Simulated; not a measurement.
The input, for the program:

```yaml
crystal:
  periodic: [false, false, false]
  atoms:
    - {symbol: Si, position_ang: [-0.111898, 0.000000, 0.563595]}
    - {symbol: N, position_ang: [0.184043, 0.000000, -1.157764]}
    - {symbol: H, position_ang: [0.586270, -1.214569, 1.089744]}
    - {symbol: H, position_ang: [0.586272, 1.214567, 1.089745]}
    - {symbol: H, position_ang: [-0.612107, 0.000001, -1.794945]}
basis:
  gaussian: {orbitals: 6-31G}
magnetization: {spin_polarized: false}
correlation: {method: afqmc, electrons: valence}
output: {forces: true}
```

```sh
$ dft run in.yaml --threads 1 --pin off --events-out ev --progress --plain --max-ram 2393MiB
```

Question: One thing in this input was set wrong on purpose, beside settings that are merely unusual. What is the gravest fault, and what does the program do?

Answer: A method name that the input doesn't accept. How the run ends: refused.
```
Error: YAML parse error: error: line 12 column 23: unknown variant `afqmc`, expected one of mp2, rpa, ccsd, ccsd_t, bccd, bccd_t, ccsdt, ccsdt_q, ccsdt_q_b, ccsdtq, fci, sc_nevpt2, fic_nevpt4_sd, fic_mrcisd_q, fic_mrcisd_q_relaxed
  --> <input>:12:23
   |
10 |   gaussian: {orbitals: 6-31G}
11 | magnetization: {spin_polarized: false}
12 | correlation: {method: afqmc, electrons: valence}
   |                       ^ unknown variant `afqmc`, expected one of mp2, rpa, ccsd, ccsd_t, bccd, bccd_t, ccsdt, ccsdt_q, ccsdt_q_b, ccsdtq, fci, sc_nevpt2, fic_nevpt4_sd, fic_mrcisd_q, fic_mrcisd_q_relaxed
13 | output: {forces: true}
   |
```

Time and hardware: the CCSD(T)/6-31G run behind this (5 atoms in its input) lasted 0.03 s of wall time on one thread of Arm Neoverse V1. The host was shared, and the program was a development build.
